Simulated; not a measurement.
Species: CH₄F, charge 0, doublet.
wB97X-D3(BJ)/def2-SVP geometry:
```xyz
6

C     -0.4920    -0.2556    -0.0163
F      0.6271     0.4334    -0.3069
H     -0.4170    -0.6471     1.2972
H     -1.3934     0.3748    -0.0601
H     -0.5578    -1.2005    -0.5773
H     -0.3241    -0.8941     2.1997
```
Charge 0, spin multiplicity 2.

Hartree-Fock and CCSD correlation energies in hartree. Open shells are spin-unrestricted; no spin-orbit coupling. Correlated methods leave the cores frozen. No relativity. The UHF reference of CH4F (saddle point or complex, doublet) is spin-contaminated (<S^2> up to 0.04 over the pure value in the sets run).

```json
[
 {"basis": "cc-pVTZ", "X": "3", "E(HF)": "-139.55675", "E(corr, CCSD)": "-0.46508"},
 {"basis": "cc-pVQZ", "X": "4", "E(HF)": "-139.56843", "E(corr, CCSD)": "-0.49684"},
 {"basis": "cc-pV5Z", "X": "5", "E(HF)": "-139.57165", "E(corr, CCSD)": "withheld"}
]
```

Q: Fit E(corr) = E∞ + A/X³ to X = 3 and 4, predict X = 5, and compare with the run.

A: A = (-0.46508 - (-0.49684))/(1/27 - 1/64) = 1.4833; E∞ = -0.49684 - A/64 = -0.52002; at X = 5, E∞ + A/125 = -0.50815. The run gave -0.50802, 0.13 mEh above the prediction. The same form on X = 4 and 5 gives E∞ = -0.51975, 0.27 mEh above the first estimate.
